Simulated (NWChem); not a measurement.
# the pair CH3F···CH3FO, step by step

Aim: the energy (singlet C2H6F2O, B3LYP-D3(BJ)/6-31+G*), then the energy (singlet CH3F, B3LYP-D3(BJ)/6-31+G*), then a single-point energy (singlet CH3FO, B3LYP-D3(BJ)/6-31+G*), then a single-point energy (singlet CH3F, B3LYP-D3(BJ)/6-31+G*), then a single-point energy (singlet CH3FO, B3LYP-D3(BJ)/6-31+G*) of C2H6F2O and its partners. 

Program for the calculation: NWChem 7.3.0.

### 1 The system as given

The species is C2H6F2O (11 atoms), meant as a singlet with charge 0. The two molecules were placed rigidly side by side, at 1 times their contact distance; the pair isn't optimised.

Bond lengths: C1–F2 1.376 Å, O6–C7 1.370 Å, C7–F8 1.381 Å, C1–H3 1.092 Å, C1–H4 1.092 Å, C1–H5 1.092 Å, O6–H9 0.962 Å, C7–H10 1.096 Å, C7–H11 1.091 Å. Some angles: O6–C7–F8 111.1°, F2–C1–H3 109.1°, F2–C1–H4 109.1°, F2–C1–H5 109.1°, O6–C7–H10 112.9°, O6–C7–H11 107.4°, F8–C7–H10 106.3°, F8–C7–H11 107.8°, C7–O6–H9 109.3°, H3–C1–H4 109.9°.

### 2 The energy at B3LYP-D3(BJ)/6-31+G(d) (spherical functions) (run 1)

The input, c2h6f2o.nw:

```
start c2h6f2o
title "C2H6F2O B3LYP"
memory stack 880 mb heap 220 mb global 1100 mb
charge 0
geometry units angstrom noautosym nocenter noautoz
 C    -0.050720    0.032900    0.007820
 F     1.094080   -0.710500   -0.168580
 H    -0.918720   -0.626900   -0.057980
 H    -0.104820    0.796000   -0.771980
 H    -0.019820    0.508500    0.990720
 O     3.932840   -0.883680    1.232820
 C     4.911290   -0.714640    2.176160
 F     4.999250   -1.816710    3.003810
 H     3.071180   -0.841370    1.657990
 H     4.730340    0.146560    2.829940
 H     5.860610   -0.618630    1.647120
end
basis spherical bse
 * library 6-31+G*
end
dft
 xc b3lyp
 disp vdw 4
 grid fine
 convergence energy 1e-08
 maxiter 100
 mulliken
 print low
end
task dft energy
```

The run is started by

```
nwchem c2h6f2o.nw > c2h6f2o.out
```

The log of the run:

```text
[...]
 d= 0,ls=0.0,diis     1   -354.6053710693 -5.25D+02  1.29D-02  1.13D+00     2.3
[...]
 d= 0,ls=0.0,diis    10   -354.7311665002 -1.73D-09  1.88D-07  1.15D-09    18.1
         Total DFT energy =     -354.731166500184
      One electron energy =     -827.802334280905
           Coulomb energy =      344.831482918532
    Exchange-Corr. energy =      -42.593248882570
 Nuclear repulsion energy =      170.839171919233
    Dispersion correction =       -0.006238174475
[...]
      Total Density - Mulliken Population Analysis
     ---------------------------------------------
    Atom       Charge   Shell Charges
 -----------   ------   -------------------------------------------------------
    1 C    6     6.26   2.00  0.68  2.04  0.62  0.77  0.04  0.05  0.07
    2 F    9     9.31   2.00  0.94  3.31  1.03  1.88  0.00  0.14  0.01
    3 H    1     0.81   0.53  0.27
    4 H    1     0.81   0.53  0.27
    5 H    1     0.82   0.54  0.28
    6 O    8     8.60   2.00  0.91  2.94  0.97  1.66 -0.00  0.11  0.03
    7 C    6     5.88   2.00  0.69  1.97  0.47  0.54  0.06  0.05  0.11
    8 F    9     9.33   2.00  0.94  3.31  1.03  1.88 -0.01  0.16  0.01
    9 H    1     0.52   0.48  0.04
   10 H    1     0.84   0.54  0.30
[...]
```

Wall time 19 s (1 thread of Intel Xeon Platinum 8488C (Sapphire Rapids), shared host); peak memory 0.12 GiB.

### 3 CH3F: a single-point energy at B3LYP-D3(BJ)/6-31+G(d) (spherical functions) (run 2)

The input, ch3f.nw:

```
start ch3f
title "CH3F"
memory total 2200 mb

geometry units atomic noautosym nocenter noautoz
  C   -0.09584691   0.06217199   0.01477766
  F    2.06751156  -1.34265041  -0.31857003
  H   -1.73612919  -1.18466931  -0.10956632
  H   -0.19808109   1.50422200  -1.45883077
  H   -0.03745437   0.96092573   1.87218947
end

basis spherical bse
  C library 6-31+G*
  F library 6-31+G*
  H library 6-31+G*
end

dft
  xc b3lyp
  disp vdw 4
  grid fine
  convergence energy 1e-08
  iterations 100
  mulliken
  noprint "final vectors analysis"
end

task dft
```

The run is started by

```
nwchem ch3f.nw > ch3f.out
```

The log of the run:

```text
[...]
          Wavefunction type:  closed shell.
          No. of atoms     :     5
          No. of electrons :    18
[...]
          Charge           :     0
          Spin multiplicity:     1
[...]
          AO basis - number of functions:    42
[...]
              XC Information
              --------------
                         B3LYP Method XC Potential
                     Hartree-Fock (Exact) Exchange  0.200
                        Slater Exchange Functional  0.800 local
                    Becke 1988 Exchange Functional  0.720 non-local
              Lee-Yang-Parr Correlation Functional  0.810
                  VWN I RPA Correlation Functional  0.190 local
[...]
 d= 0,ls=0.0,diis     1   -139.7100165441 -1.77D+02  1.73D-02  3.61D-01     0.4
[...]
 d= 0,ls=0.0,diis     7   -139.7514289283 -3.86D-09  1.30D-06  2.71D-09     2.1
         Total DFT energy =     -139.751428928294
      One electron energy =     -266.443005849699
           Coulomb energy =      106.236682266495
    Exchange-Corr. energy =      -16.994237588697
 Nuclear repulsion energy =       37.451250044898
    Dispersion correction =       -0.002117801291
[...]
      Total Density - Mulliken Population Analysis
     ---------------------------------------------
    Atom       Charge   Shell Charges
 -----------   ------   -------------------------------------------------------
    1 C    6     6.25   2.00  0.68  2.04  0.61  0.77  0.04  0.05  0.07
    2 F    9     9.31   2.00  0.94  3.31  1.02  1.88  0.00  0.15  0.01
    3 H    1     0.81   0.54  0.28
    4 H    1     0.81   0.54  0.28
    5 H    1     0.81   0.54  0.28
[...]
```

It took 2.7 s on 1 thread of Intel Xeon Platinum 8488C (Sapphire Rapids), shared host; peak memory 0.11 GiB.

### 4 CH3FO: a single-point energy at B3LYP-D3(BJ)/6-31+G(d) (spherical functions) (run 3)

The input, a.nw:

```
start a
title "CH3FO energy"
memory 2200 mb

geometry units atomic noautosym nocenter noautoz
  O    7.43199049  -1.66991318   2.32969216
  C    9.28099302  -1.35047388   4.11234640
  F    9.44721333  -3.43308435   5.67637823
  H    5.80368908  -1.58995887   3.13314702
  H    8.93904708   0.27695826   5.34781155
  H   11.07494782  -1.16904127   3.11260569
end

basis "ao basis" spherical bse
  * library 6-31+G*
end

dft
  xc b3lyp
  disp vdw 4
  grid fine
  convergence energy 1e-08
  maxiter 100
  mulliken
  print low
end

task dft energy
```

The run is started by

```
nwchem a.nw > a.out
```

The log of the run:

```text
[...]
 d= 0,ls=0.0,diis     1   -214.8946681789 -2.94D+02  1.79D-02  7.56D-01     0.7
[...]
 d= 0,ls=0.0,diis    10   -214.9785866859 -1.61D-09  2.74D-07  5.94D-10     5.7
         Total DFT energy =     -214.978586685861
      One electron energy =     -453.364146253779
           Coulomb energy =      184.546776770037
    Exchange-Corr. energy =      -25.598093014870
 Nuclear repulsion energy =       79.440270947826
    Dispersion correction =       -0.003395135076
[...]
      Total Density - Mulliken Population Analysis
     ---------------------------------------------
    Atom       Charge   Shell Charges
 -----------   ------   -------------------------------------------------------
    1 O    8     8.61   2.00  0.91  2.94  0.96  1.66 -0.01  0.12  0.03
    2 C    6     5.88   2.00  0.69  1.97  0.47  0.54  0.06  0.04  0.11
    3 F    9     9.32   2.00  0.94  3.31  1.03  1.88 -0.01  0.16  0.01
    4 H    1     0.53   0.48  0.05
    5 H    1     0.84   0.54  0.30
    6 H    1     0.82   0.54  0.28
[...]
```

Run time: 6.6 s. Hardware: 1 thread of Intel Xeon Platinum 8488C (Sapphire Rapids), shared host; peak memory 0.12 GiB.

### 5 CH3F among ghost functions: the energy at B3LYP-D3(BJ)/6-31+G(d) (spherical functions, with ghost functions) (run 4)

The input, m1.nw:

```
start m1
title "CH3F B3LYP"
memory 2200 mb
geometry units angstrom noautosym nocenter noautoz
 C    -0.050720    0.032900    0.007820
 F     1.094080   -0.710500   -0.168580
 H    -0.918720   -0.626900   -0.057980
 H    -0.104820    0.796000   -0.771980
 H    -0.019820    0.508500    0.990720
 bqO      3.932840    -0.883680     1.232820
 bqC      4.911290    -0.714640     2.176160
 bqF      4.999250    -1.816710     3.003810
 bqH      3.071180    -0.841370     1.657990
 bqH      4.730340     0.146560     2.829940
 bqH      5.860610    -0.618630     1.647120
end
basis spherical bse
 C library 6-31+G*
 F library 6-31+G*
 H library 6-31+G*
 bqO library O 6-31+G*
 bqC library C 6-31+G*
 bqF library F 6-31+G*
 bqH library H 6-31+G*
end
dft
 xc b3lyp
 mult 1
 disp vdw 4
 grid fine
 convergence energy 1e-08
 maxiter 100
 mulliken
 noprint "final vectors analysis"
end
task dft energy
```

The run is started by

```
nwchem m1.nw > m1.out
```

The log of the run:

```text
[...]
          Wavefunction type:  closed shell.
          No. of atoms     :    11
          No. of electrons :    18
[...]
          Charge           :     0
          Spin multiplicity:     1
[...]
          AO basis - number of functions:   102
[...]
              XC Information
              --------------
                         B3LYP Method XC Potential
                     Hartree-Fock (Exact) Exchange  0.200
                        Slater Exchange Functional  0.800 local
                    Becke 1988 Exchange Functional  0.720 non-local
              Lee-Yang-Parr Correlation Functional  0.810
                  VWN I RPA Correlation Functional  0.190 local
[...]
 d= 0,ls=0.0,diis     1   -139.7100639105 -1.77D+02  7.17D-03  3.62D-01     1.9
[...]
 d= 0,ls=0.0,diis     7   -139.7515092029 -3.87D-09  5.45D-07  2.72D-09    11.8
         Total DFT energy =     -139.751509202899
      One electron energy =     -266.442966189289
           Coulomb energy =      106.236549093426
    Exchange-Corr. energy =      -16.994227074026
 Nuclear repulsion energy =       37.451252768295
    Dispersion correction =       -0.002117801305
[...]
      Total Density - Mulliken Population Analysis
     ---------------------------------------------
    Atom       Charge   Shell Charges
 -----------   ------   -------------------------------------------------------
    1 C    6     6.26   2.00  0.68  2.04  0.62  0.77  0.04  0.05  0.07
    2 F    9     9.30   2.00  0.94  3.31  1.03  1.88 -0.00  0.14  0.01
    3 H    1     0.81   0.54  0.28
    4 H    1     0.81   0.54  0.28
    5 H    1     0.81   0.54  0.27
    6 X    0     0.00  -0.00 -0.00 -0.00 -0.00  0.00 -0.00  0.00 -0.00
    7 X    0     0.00  -0.00 -0.00  0.00  0.00  0.00  0.00  0.00  0.00
    8 X    0    -0.00   0.00  0.00 -0.00 -0.00 -0.00 -0.00 -0.00 -0.00
    9 X    0     0.00  -0.00  0.00
   10 X    0    -0.00   0.00 -0.00
[...]
```

Run time: 13 s. Hardware: 1 thread of Intel Xeon Platinum 8488C (Sapphire Rapids), shared host; peak memory 0.12 GiB.

### 6 CH3FO among ghost functions: the energy at B3LYP-D3(BJ)/6-31+G(d) (spherical functions, with ghost functions) (run 5)

The input, nw.nw:

```
start nw
memory stack 880 mb heap 220 mb global 1100 mb

geometry units bohr noautosym nocenter noautoz
O      7.43199049    -1.66991318     2.32969216
C      9.28099302    -1.35047388     4.11234640
F      9.44721333    -3.43308435     5.67637823
H      5.80368908    -1.58995887     3.13314702
H      8.93904708     0.27695826     5.34781155
H     11.07494782    -1.16904127     3.11260569
bqC     -0.095847     0.062172     0.014778
bqF      2.067512    -1.342650    -0.318570
bqH     -1.736129    -1.184669    -0.109566
bqH     -0.198081     1.504222    -1.458831
bqH     -0.037454     0.960926     1.872189
end

basis spherical bse
O library 6-31+G*
C library 6-31+G*
F library 6-31+G*
H library 6-31+G*
bqC library C 6-31+G*
bqF library F 6-31+G*
bqH library H 6-31+G*
end

dft
xc b3lyp
disp vdw 4
grid fine
convergence energy 1e-08
iterations 100
mulliken
print low
end

task dft
```

The run is started by

```
nwchem nw.nw > nw.out
```

The log of the run:

```text
[...]
 d= 0,ls=0.0,diis     1   -214.8947884521 -2.94D+02  1.05D-02  7.57D-01     2.2
[...]
 d= 0,ls=0.0,diis    10   -214.9787326488 -1.63D-09  1.61D-07  5.93D-10    17.8
         Total DFT energy =     -214.978732648770
      One electron energy =     -453.363389897038
           Coulomb energy =      184.545797600660
    Exchange-Corr. energy =      -25.598016165143
 Nuclear repulsion energy =       79.440270947826
    Dispersion correction =       -0.003395135076
[...]
      Total Density - Mulliken Population Analysis
     ---------------------------------------------
    Atom       Charge   Shell Charges
 -----------   ------   -------------------------------------------------------
    1 O    8     8.61   2.00  0.91  2.94  0.97  1.66 -0.00  0.11  0.03
    2 C    6     5.87   2.00  0.69  1.97  0.47  0.54  0.06  0.04  0.11
    3 F    9     9.32   2.00  0.94  3.31  1.03  1.88 -0.01  0.16  0.01
    4 H    1     0.53   0.48  0.05
    5 H    1     0.84   0.54  0.30
    6 H    1     0.82   0.54  0.28
    7 X    0     0.00   0.00  0.00  0.00 -0.00 -0.00  0.00  0.00 -0.00
    8 X    0     0.01   0.00  0.00  0.00 -0.00 -0.00  0.00  0.00  0.00
    9 X    0    -0.00  -0.00 -0.00
   10 X    0    -0.00   0.00 -0.00
[...]
```

It took 19 s on 1 thread of Intel Xeon Platinum 8488C (Sapphire Rapids), shared host; peak memory 0.12 GiB.

### 7 Summary of results

```
                                                                                                                 quantity          value
                                                                                run 1, B3LYP-D3(BJ)/6-31+G*: total energy  -354.73117 Eh
                                                                           run 1, B3LYP-D3(BJ)/6-31+G*: dispersion energy  -16.38 kJ/mol
                                                                                                       CH3F: total energy  -139.75143 Eh
                                                                                                      CH3F: dipole moment         1.99 D
                                                                                                  CH3F: dispersion energy   -5.56 kJ/mol
                                                                                                      CH3FO: total energy  -214.97859 Eh
                                                                                                 CH3FO: dispersion energy   -8.91 kJ/mol
                                                                                 CH3F among ghost functions: total energy  -139.75151 Eh
                                                                                CH3F among ghost functions: dipole moment         1.99 D
                                                                            CH3F among ghost functions: dispersion energy   -5.56 kJ/mol
                                                                                CH3FO among ghost functions: total energy  -214.97873 Eh
                                                                           CH3FO among ghost functions: dispersion energy   -8.91 kJ/mol
              interaction energy of the rigid parts CH3F and CH3FO (parts in their own basis; closest atoms 2.69 Å apart)      -0.031 eV
interaction energy of the rigid parts CH3F and CH3FO (parts in the whole basis, counterpoise; closest atoms 2.69 Å apart)      -0.025 eV
```

In words: The interaction energy of the rigid parts CH3F and CH3FO (parts in their own basis; closest atoms 2.69 Å apart) is −0.03 eV (−3.0 kJ/mol): the parts attract. Without counterpoise this holds the superposition error of the basis. The interaction energy of the rigid parts CH3F and CH3FO (parts in the whole basis, counterpoise; closest atoms 2.69 Å apart) is −0.03 eV (−2.4 kJ/mol): the parts attract. The basis-set superposition error is 0.6 kJ/mol.
